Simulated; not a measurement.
Input (PBE0/def2-SVP):

Input:
```yaml
crystal:
  periodic: [false, false, false]
  atoms:
    - {symbol: C, position_ang: [1.31248259, -0.40730475, -0.01581883]}
    - {symbol: C, position_ang: [0.21233569, 0.49170516, -0.00153984]}
    - {symbol: O, position_ang: [-1.30999238, -0.17014658, 0.01473458]}
    - {symbol: H, position_ang: [-1.90838626, 0.59467321, 0.02300549]}
    - {symbol: H, position_ang: [0.15861567, 1.11525560, 0.89952544]}
    - {symbol: H, position_ang: [0.13796085, 1.11854325, -0.89884804]}
    - {symbol: H, position_ang: [1.48189181, -0.98851779, 0.89309476]}
    - {symbol: H, position_ang: [1.46094728, -0.98518403, -0.93050226]}
basis:
  gaussian:
    orbitals: def2-SVP
hamiltonian:
  xc: {name: PBE0}
total_charge: -1
```

Output:

```
WARN dft: RAYON_NUM_THREADS=4 ignored (pool sized by the plan → 4); use --threads N
Functional definition: PBE0
integrals: 0.02 GiB planned
749 factors; their error is unknown
mean field: 0.16 GiB planned
mean field evaluation 1: about -4189.0993 eV, gradient 3.3e1 eV
mean field evaluation 2: about -4184.2549 eV, gradient 5.0e1 eV
mean field evaluation 4: about -4191.9041 eV, gradient 4.5e0 eV
mean field evaluation 8: about -4191.9380 eV, gradient 1.7e-1 eV
mean field -4191.93806729 eV, -154.0508825754 hartree, gradient 7.9e-5 eV, S^2 0.000000; 0 other end points of the search recorded, 0 dependent functions left out
reference -4191.93808638 eV, -154.0508832767 hartree; 13, 13 occupied and 54, 54 virtual orbitals, 749 factors
Total energy: -4191.93808638 eV, -154.0508832767 hartree
```
